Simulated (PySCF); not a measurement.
Cards and structures have been mixed up. Pair them.

Structures:
1. `[Na][C]#CC#N` (C3NNa)
2. `C(C)(Cl)(Cl)C` (C3H6Cl2)
3. `COC=O` (C2H4O2)
4. `CCCF` (C3H7F)

Card P (geometry PBE0-D3(BJ)/def2-TZVP):
- Rotational constants A, B, C: 3.701, 2.464, 2.166 GHz
- Static isotropic polarisability (CAM-B3LYP/aug-cc-pVTZ): 66.8 au
- Dipole moment (CAM-B3LYP/aug-cc-pVTZ): 2.33 D
- HOMO energy (CAM-B3LYP/aug-cc-pVTZ): -9.88 eV
- Lowest triplet excitation (Tamm–Dancoff) (TDA CAM-B3LYP/aug-cc-pVTZ): 6.19 eV
- Point group: C2v
- Lowest singlet excitation (TDDFT CAM-B3LYP/aug-cc-pVTZ): 6.90 eV (180 nm, f = 0.014)

Card Q (geometry PBE0-D3(BJ)/def2-TZVP):
- Rotational constants A, B, C: 27.433, 3.776, 3.539 GHz
- Static isotropic polarisability (CAM-B3LYP/aug-cc-pVTZ): 40.9 au
- Dipole moment (CAM-B3LYP/aug-cc-pVTZ): 2.03 D
- Lowest triplet excitation (Tamm–Dancoff) (TDA CAM-B3LYP/aug-cc-pVTZ): 8.27 eV
- Isotropic shieldings of nuclei other than C and H, by class (GIAO B97-2/pcSseg-2): 407 (1 F) ppm
- Lowest singlet excitation (TDDFT CAM-B3LYP/aug-cc-pVTZ): 8.45 eV (147 nm, f = 0.009)
- HOMO energy (CAM-B3LYP/aug-cc-pVTZ): -10.79 eV

Card R (geometry PBE0-D3(BJ)/def2-TZVP):
- Rotational constants A, B, C: 20.328, 6.963, 5.361 GHz
- Static isotropic polarisability (CAM-B3LYP/aug-cc-pVTZ): 33.8 au
- Strongest line among the 10 lowest singlet transitions (TDDFT CAM-B3LYP/aug-cc-pVTZ): S3 at 8.14 eV (152 nm, f = 0.105)
- Dipole moment (CAM-B3LYP/aug-cc-pVTZ): 1.95 D
- Isotropic shieldings of nuclei other than C and H, by class (GIAO PBE0/pcSseg-2): -109 (1 O), 135 (1 O) ppm

Card S (geometry PBE0-D3(BJ)/def2-TZVP):
- Rotational constant B (linear): 1.327 GHz
- 13C chemical shifts (computed TMS as zero) by class (GIAO B97-2/pcSseg-2): 137.3 (1 C), 111.8 (1 C), 88.1 (1 C) ppm
- Dipole moment (B97-2/pcSseg-2): 13.11 D
- Point group: C∞v
- Isotropic shieldings of nuclei other than C and H, by class (GIAO B97-2/pcSseg-2): 2 (1 N), 575 (1 Na) ppm

All species are isolated and taken at one optimised geometry, non-relativistic unless stated. Electronic properties by PySCF. NMR classes are plain means over equivalent atoms (diastereotopic ones count apart unless rotation or inversion swaps them), as if these changed places fast.

Task: Which card belongs to which structure?

Result: P = 2, Q = 4, R = 3, S = 1. What ties each card to its structure:
- 1 (card S), C3NNa, monoisotopic mass 73.0 u, 5 heavy atoms: 3 C in 3 classes; point group C∞v; the least shielded carbon (137.3 ppm) is an alkyne carbon; a linear rotor with B = 1.327 GHz, the lowest such constant on the cards; dipole 13.11 D.
- 2 (card P), C3H6Cl2, monoisotopic mass 112.0 u, 5 heavy atoms: point group C2v; an asymmetric top with C = 2.166 GHz; polarisability 66.8 au for 58 electrons, the largest shown; dipole 2.33 D.
- 3 (card R), C2H4O2, monoisotopic mass 60.0 u, 4 heavy atoms: an asymmetric top with C = 5.361 GHz, the highest such constant on the cards; polarisability 33.8 au for 32 electrons, the smallest shown; dipole 1.95 D.
- 4 (card Q), C3H7F, monoisotopic mass 62.1 u, 4 heavy atoms: an asymmetric top with C = 3.539 GHz; polarisability 40.9 au for 34 electrons; dipole 2.03 D.

Wall-clock times: B97-2/pcSseg-2 NMR shielding (2 runs, 5 to 11 atoms), 12 to 14 s each; PBE0/pcSseg-2 NMR shielding (8 atoms), 13 s; TDDFT CAM-B3LYP/aug-cc-pVTZ (3 runs, 8 to 11 atoms), 24 to 78 s each; PBE0-D3(BJ)/def2-TZVP geometry optimisation (4 runs, 5 to 11 atoms), 47 s to 2.1 min each. They ran on one thread of various Arm Neoverse and Intel Xeon processors. Each time covers all that its run computed. The hosts were shared with other jobs, which can slow a run.
